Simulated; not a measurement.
What a trial cell of Li₃Ru relaxes into

Theory: DFT PBE, scalar-relativistic, plane waves, PAW.

Li₃Ru was placed on the Cu3Au (L1_2) structure type (Pm-3m, No. 221), with Ru in place of Au, Li in place of Cu, at a guessed volume.

Input of the last, converged step (default PAW datasets):

```yaml
crystal:
  lattice:
    - [3.751800918, 0.0, 0.0]
    - [0.0, 3.751800918, 0.0]
    - [0.0, 0.0, 3.751800918]
  atoms:
    - { symbol: Li, position: [0.0, 0.5, 0.5] }
    - { symbol: Li, position: [0.5, 0.0, 0.5] }
    - { symbol: Li, position: [0.5, 0.5, 0.0] }
    - { symbol: Ru, position: [0.0, 0.0, 0.0] }
basis:
  ecutwfc: 420
kpoints:
  mp_grid: { grid: [12, 12, 12] }
hamiltonian:
  xc: pbe
scf:
  occupations: { method: gaussian, width: 0.1 }
output:
  forces: true
  stress: true
  eigenvalues: true
relax:
  adjacent_minimum: "off"
  f_tol: 0.01
  max_steps: 80
  cell: { stress_tol: 0.05 }
```

Launched as:

```bash
dft run input.yaml --threads 1 --pin off --max-ram 2560MiB --backend cpu --events-out ev --progress --plain --runs-dir out
```

Time: 11 s on 1 thread of Intel(R) Xeon(R) Platinum 8488C (Sapphire Rapids), with other jobs on the host, peak memory 0.41 GiB.

The program printed at the end:

```
SCF converged after 8 iterations
Free energy (F): -6491.323870 eV
Harris-Foulkes:  -6491.323870 eV  (|F-HF|=1.82e-12)
Internal energy: -6491.298914 eV  (E = F + TS)
E sigma→0 (E₀):  -6491.311392 eV
Entropy (-TS):   -0.024956 eV (-6.239 meV/atom)
Fermi energy:    6.890452 eV
--- Per-component energies (eV) ---
  E_band       = -497.372156
  E_kinetic    = 584.552900
  E_local      = -2533.680556  (includes V_loc(G=0)·N_el)
  E_nonlocal   = 247.813350
  E_hartree    = 872.543534
  E_xc         = -221.395383
  E_vxc        = -278.748867  (∫ρ·V_xc dr)
  E_paw        = -3525.708038  (= ΣΔE_a)
  E_vpaw       = -262.395959  (= ΣTr[D̂ρ^β])
  E_aug_tail   = -0.000088  (compensation charges beyond the density's cutoff)
  E_ewald      = -1915.424633
  E_smearing   = -0.024956  (= −TS)
  E_closure    = 0.000000  (closes the sum)
  Σ components = -6491.323870   (vs F -6491.323870, Δ=0.00e0)
--- Forces (eV/Å), atoms counted from 1 ---
  atom   1  Li     0.00000000     0.00000000     0.00000000
  atom   2  Li     0.00000000     0.00000000     0.00000000
  atom   3  Li     0.00000000     0.00000000     0.00000000
  atom   4  Ru     0.00000000     0.00000000     0.00000000
  max |Σ_I F_I| component: 1.04e-29 eV/Å
--- Stress (GPa, compression-positive) ---
        0.045366       0.000000       0.000000
        0.000000       0.045366       0.000000
        0.000000       0.000000       0.045366
  P = ⅓ Tr σ = 0.0454 GPa (0.454 kbar)
--- Relaxed structure (2 steps of the walk, 2 accepted, 1 SCFs on fresh bases) ---
  F+E_penalty+E_count = -6491.32387011 eV   max|allowed force component| = 8.982e-30 eV/Å   (the final SCF, on the basis selected at the relaxed cell)
  cell:  # Å, volume = 53.4570 Å³
    - [3.767050, 0.000000, 0.000000]
    - [0.000000, 3.767050, 0.000000]
    - [0.000000, 0.000000, 3.767050]
  atoms:
    - { symbol: Li, position: [0.000000, 0.500000, 0.500000] }
    - { symbol: Li, position: [0.500000, 0.000000, 0.500000] }
    - { symbol: Li, position: [0.500000, 0.500000, 0.000000] }
    - { symbol: Ru, position: [0.000000, 0.000000, 0.000000] }
```

Total energies depend on the potentials used, so only differences within one code and one set of settings carry meaning.

The result has space group Pm-3m (No. 221). Li is coordinated by 4 Ru at 2.66 Å and 8 Li at 2.66 Å; Ru is coordinated by 12 Li at 2.66 Å.

Against the elements it lies at 0.36 eV/atom. Energies over the elements count from the elements' standard structures at the same level, with no empirical corrections.

The k mesh leaves about 4 meV/atom of noise in metals.

A structure relaxed within its symmetry needn't be a true minimum.